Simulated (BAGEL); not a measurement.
# LiH (SMILES [LiH]): HF/6-31G(d) (density fitting with qzvpp-jkfit, spherical functions)

What is the vertical singlet–triplet gap of LiH at HF/6-31G* (density fitting with qzvpp-jkfit, spherical functions)? 

The results are computed with BAGEL 1.2.2.

10 further runs of the same task are left out: 10 set aside as unsound or not needed.

### Step 1. The molecule

LiH has 2 atoms, charge 0, and is taken as a singlet. SMILES: `[LiH]`. The bond length is the measured one.

Bond lengths: Li1–H2 1.596 Å.

### Step 2. The energy at HF/6-31G(d) (density fitting with qzvpp-jkfit, spherical functions)

Input file job.json:

```json
{ "bagel" : [

{
  "title" : "molecule",
  "basis" : "6-31gs.json",
  "df_basis" : "qzvpp-jkfit",
  "angstrom" : true,
  "geometry" : [
    { "atom" : "Li", "xyz" : [    0.000000,    0.000000,    0.000000 ] },
    { "atom" : "H", "xyz" : [    0.000000,    0.000000,    1.595700 ] }
  ]
},
{
  "title" : "hf"
},
{
  "title" : "print",
  "file" : "orbitals.molden",
  "orbitals" : true
}

]}
```

The basis set 6-31G* is read from a file made from the Basis Set Exchange's data (not shown).

Started as:

```console
$ BAGEL_NUM_THREADS=1 BAGEL job.json > job.out
```

Standard output:

```text
* using 1 threads per process

  ===============================================================
  ===============================================================

  *** Geometry ***

  { "atom" : "Li", "xyz" : [      0.000000,      0.000000,      0.000000 ] },
  { "atom" : "H", "xyz" : [      0.000000,      0.000000,      3.015436 ] },

  Number of auxiliary basis functions:       69

  Since a DF basis is specified, we compute 2- and 3-index integrals:
    o Being stored without compression. Storage requirement is 0.000 GB

  Number of basis functions:       16
  Number of electrons      :        4

    * METHOD: MOLECULE                             0.01

  *** RHF ***

  === Nuclear Repulsion ===
     0.9948810127

      * DIIS with orbital gradients will be used.

  === RHF iteration (6-31gs.json) ===
      0         -7.97253464          0.01417767           0.00
      1         -7.98034436          0.00214951           0.00
      2         -7.98061509          0.00030222           0.00
      3         -7.98062222          0.00005339           0.00
      4         -7.98062243          0.00000571           0.00
      5         -7.98062244          0.00000052           0.00
      6         -7.98062244          0.00000006           0.00
      7         -7.98062244          0.00000001           0.00
      8         -7.98062244          0.00000000           0.00
    * SCF iteration converged.

    * Permanent dipole moment:
           (   -0.000000,     0.000000,     2.322064) a.u.

    * METHOD: HF                                   0.02

    * METHOD: PRINT                                0.00

  ===============================================================
```

Wall time 0.18 s (1 thread of Arm Neoverse V2, shared host).

### Step 3. The triplet, same level

Input file input.json:

```json
{ "bagel": [

{
  "title": "molecule",
  "basis": "6-31gs.json",
  "df_basis": "qzvpp-jkfit",
  "angstrom": true,
  "geometry": [
    { "atom": "Li", "xyz": [    0.000000,    0.000000,    0.000000 ] },
    { "atom": "H", "xyz": [    0.000000,    0.000000,    1.595700 ] }
  ]
},
{
  "title": "uhf",
  "nopen": 2
},
{
  "title": "print",
  "file": "orbitals.molden",
  "orbitals": true
}

]}
```

The basis set 6-31G* is read from a file made from the Basis Set Exchange's data (not shown).

Started as:

```console
$ BAGEL_NUM_THREADS=1 BAGEL input.json > input.out
```

Standard output:

```text
* using 1 threads per process

  ===============================================================
  ===============================================================

  *** Geometry ***

  { "atom" : "Li", "xyz" : [      0.000000,      0.000000,      0.000000 ] },
  { "atom" : "H", "xyz" : [      0.000000,      0.000000,      3.015436 ] },

  Number of auxiliary basis functions:       69

  Since a DF basis is specified, we compute 2- and 3-index integrals:
    o Being stored without compression. Storage requirement is 0.000 GB

  Number of basis functions:       16
  Number of electrons      :        4

    * METHOD: MOLECULE                             0.01

  *** Open-shell HF ***

  === Nuclear Repulsion ===
     0.9948810127

      * DIIS with orbital gradients will be used.

  === UHF iteration (6-31gs.json) ===
      0         -7.87588784          0.02861824           0.00
      1         -7.89297487          0.00943099           0.00
      2         -7.89520219          0.00313954           0.00
      3         -7.89559688          0.00017067           0.00
      4         -7.89560805          0.00004446           0.00
      5         -7.89560857          0.00000627           0.00
      6         -7.89560858          0.00000193           0.00
      7         -7.89560858          0.00000030           0.00
      8         -7.89560858          0.00000005           0.00
      9         -7.89560858          0.00000001           0.00
    * SCF iteration converged.

    * S^2 (UHF) is 2.0000

    * Permanent dipole moment:
           (   -0.000000,    -0.000000,    -1.716762) a.u.

    * METHOD: UHF                                  0.02

    * METHOD: PRINT                                0.00

  ===============================================================
```

Wall time 0.18 s (1 thread of Arm Neoverse V2, shared host).

### Step 4. Outcome

At HF/6-31G* (density fitting with qzvpp-jkfit, spherical functions):

| quantity | value |
| --- | --- |
| singlet: total energy | -7.98062 Eh |
| singlet: dipole moment | 5.90 D |
| singlet: HOMO energy | -8.17 eV |
| singlet: LUMO energy | 0.26 eV |
| singlet: HOMO–LUMO gap | 8.42 eV |
| triplet: total energy | -7.89561 Eh |
| triplet: dipole moment | 4.36 D |
| triplet: ⟨S²⟩ | 2.000 |
| vertical energy of the triplet above the singlet | 2.313 eV |

What this shows: At this shape the triplet lies 2.31 eV (223 kJ/mol) above the singlet.
